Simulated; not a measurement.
The input, for the program:

```yaml
crystal:
  periodic: [false, false, false]
  atoms:
    - {symbol: Al, position_ang: [0.085065, 0.663861, 2.575945]}
    - {symbol: Al, position_ang: [-0.079809, -1.221435, 0.828114]}
    - {symbol: Ga, position_ang: [-0.003189, 0.207769, -1.327041]}
    - {symbol: H, position_ang: [0.079920, 0.553563, 0.673160]}
basis:
  gaussian: {orbitals: cc-pVDZ, fitting: {mean_field: def2-universal-jkfit}}
magnetization: {spin_polarized: false, initial_magnetization: 2}
hamiltonian: {pseudopotentials: {relativity: scalar}}
correlation: {method: bccd_t, electrons: outside_noble_gas, diis_vectors: 2}
scf: {omitted_lower_state_checks: [cluster_reference]}
```

```sh
$ dft run in.yaml --threads 1 --pin off --events-out ev --progress --plain --max-ram 2393MiB
```

Log:

```
these checks for a lower state are left out or cut short: cluster_reference
540 factors; integrals over basis functions are off by at most 2.0e-1 eV
mean field evaluation 1: about -65943.2346 eV, gradient 6.8e0 eV
mean field evaluation 2: about -65943.5937 eV, gradient 2.4e0 eV
mean field evaluation 4: about -65943.6747 eV, gradient 4.6e-1 eV
mean field evaluation 8: about -65943.6794 eV, gradient 2.8e-6 eV
mean field evaluation 16: about -65943.6741 eV, gradient 2.5e-1 eV
mean field evaluation 32: about -65943.6790 eV, gradient 1.0e-1 eV
mean field -65943.67942409 eV, -2423.3855206041 hartree, gradient 2.8e-6 eV, S^2 2.000000; 6 other end points of the search recorded, 0 dependent functions left out
24 core orbitals not correlated: weight in the atoms' cores, before any rotation towards them, 1.000 or more for the frozen orbitals, at most 0.000 for the correlated occupied ones
reference -65943.67942409 eV, -2423.3855206041 hartree; 6, 4 occupied and 38, 40 virtual orbitals, 540 factors
second order -4.46257907 eV of doubles, -0.08247604 eV of singles
cycle   1  -5.24378820 eV  change   -6.9e-1 eV  update   1.0e-1
cycle   2  -5.51810654 eV  change   -2.7e-1 eV  update   3.9e-2
cycle   3  -5.55581358 eV  change   -3.8e-2 eV  update   1.7e-2
cycle   4  -5.55913893 eV  change   -3.3e-3 eV  update   8.6e-3
cycle   5  -5.55620990 eV  change    2.9e-3 eV  update   5.5e-3
cycle   6  -5.55301847 eV  change    3.2e-3 eV  update   3.1e-3
cycle   7  -5.55016734 eV  change    2.9e-3 eV  update   1.9e-3
cycle   8  -5.54908809 eV  change    1.1e-3 eV  update   1.2e-3
cycle   9  -5.54863036 eV  change    4.6e-4 eV  update   7.9e-4
cycle  10  -5.54844495 eV  change    1.9e-4 eV  update   5.7e-4
cycle  11  -5.54846967 eV  change   -2.5e-5 eV  update   3.7e-4
cycle  12  -5.54855612 eV  change   -8.6e-5 eV  update   2.5e-4
cycle  13  -5.54862945 eV  change   -7.3e-5 eV  update   1.7e-4
cycle  14  -5.54867811 eV  change   -4.9e-5 eV  update   1.2e-4
cycle  15  -5.54870840 eV  change   -3.0e-5 eV  update   9.1e-5
cycle  16  -5.54872651 eV  change   -1.8e-5 eV  update   6.8e-5
cycle  17  -5.54873353 eV  change   -7.0e-6 eV  update   5.2e-5
cycle  18  -5.54873645 eV  change   -2.9e-6 eV  update   4.0e-5
cycle  19  -5.54873685 eV  change   -4.1e-7 eV  update   3.0e-5
cycle  20  -5.54873629 eV  change    5.6e-7 eV  update   2.2e-5
cycle  21  -5.54873550 eV  change    7.9e-7 eV  update   1.6e-5
cycle  22  -5.54873487 eV  change    6.3e-7 eV  update   1.2e-5
perturbative correction -0.31823603 eV, -0.0116949585 hartree
Total energy: -65949.54639500 eV, -2423.6011278080 hartree
Relativity: scalar
Checks for a lower state left out: cluster_reference
```

Ran on 1 thread of Arm Neoverse V1, shared host: 4.8 s wall, 0.21 GiB peak host memory.
